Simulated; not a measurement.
Chalcopyrite CdSnP2, treated with PBEsol-D3(BJ) (PAW).

Settings: plane-wave cutoff 520 eV, 8×8×8 k mesh, Fermi–Dirac smearing 0.01 eV, scalar-relativistic PAW data made under PBE.

A third-order Birch–Murnaghan fit to the energies gives V0 = 24.317 Å³/atom, B0 = 70.4 GPa, B′ = 4.6.

```json
[
 {"V (Å³/atom)": "23.346", "P (GPa)": "3.15"},
 {"V (Å³/atom)": "23.833", "P (GPa)": "[?]"},
 {"V (Å³/atom)": "24.319", "P (GPa)": "-0.01"},
 {"V (Å³/atom)": "24.806", "P (GPa)": "[?]"},
 {"V (Å³/atom)": "25.292", "P (GPa)": "-2.53"}
]
```

Q: Estimate the withheld pressures from this fit; the answers are the runs' own values.

A: 
- 23.833, P (GPa): 1.48
- 24.806, P (GPa): -1.34

The formula P = (3/2) B0 (x^(7/3) − x^(5/3)) [1 + (3/4)(B′ − 4)(x^(2/3) − 1)] with x = V0/V meets the computed pressures within 0.01 GPa when these rounded values are put in.

Shape and atoms are relaxed at each volume.

Note: the relaxation could not lower the start's symmetry, so the cell can be a saddle point above a distorted one; the bulk modulus comes from volumes at which shape and atoms were relaxed.

Spin–orbit coupling is not included.
